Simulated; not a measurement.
PBE against CCSD(T) for [HS]−. Each level is taken at its own relaxed geometries (where no basis is named, def2-TZVPD; correlated levels with the program's default frozen cores; DFT functionals carry a dispersion term only where D3 is named; B3LYP without a tag has the VWN-RPA local term).

The structure compared is the lowest at CCSD(T) among those that both levels reach and that pass the checks made (modes over 15 cm⁻¹, clear bonding, no singlet with degenerate open orbitals and, where defined, T1 under 0.022 for singlets or 0.03 for open shells and <S²> within 0.1 of the pure value). Its geometry at PBE:

```xyz
2

S      0.0495    -0.0424    -0.6754
H     -0.0495     0.0424     0.6754
```
Charge -1, spin multiplicity 1.

| quantity | B3LYP/6-31G* | HF/6-31G* | HF/STO-3G | PBE | r2SCAN | B3LYP (VWN5) | CAM-B3LYP | CCSD(T) |
|---|---|---|---|---|---|---|---|---|
| mean S–H bond of the singlet (Å) | 1.363 | 1.342 | 1.346 | 1.357 | 1.346 | 1.348 | 1.343 | … |
| highest mode of the singlet (cm⁻¹) | 2564 | 2755 | 2981 | 2581 | 2660 | 2622 | 2675 | … |

Estimate the withheld CCSD(T) values from the levels shown.


- mean S–H bond of the singlet (Å), CCSD(T): 1.350
- highest mode of the singlet (cm⁻¹), CCSD(T): 2631

PBE − CCSD(T): mean S–H bond of the singlet (Å) +0.007; highest mode of the singlet (cm⁻¹) -50.

Singlets are restricted at CCSD(T). Singlets are unrestricted at B3LYP/6-31G*, HF/6-31G*, HF/STO-3G, PBE, r2SCAN, B3LYP (VWN5), CAM-B3LYP. CCSD(T) started from a stationary point reached with r2SCANh/def2-TZVPD. Multiplicity 3 is left out (unconverged or unlike at the two levels, or too high above the lowest end found). 

CCSD(T) is a level with limits of its own, so these are differences from it and not errors. Differences are taken before rounding.
Bonds are judged by distance (1.2 times the sum of covalent radii, 1.32 for bridging hydrogen, 1.5 where pieces are held stiffly; atoms across a flat four-ring of two O, N, S or halogen bridges, and doubly bridged s-block atoms, are not joined).
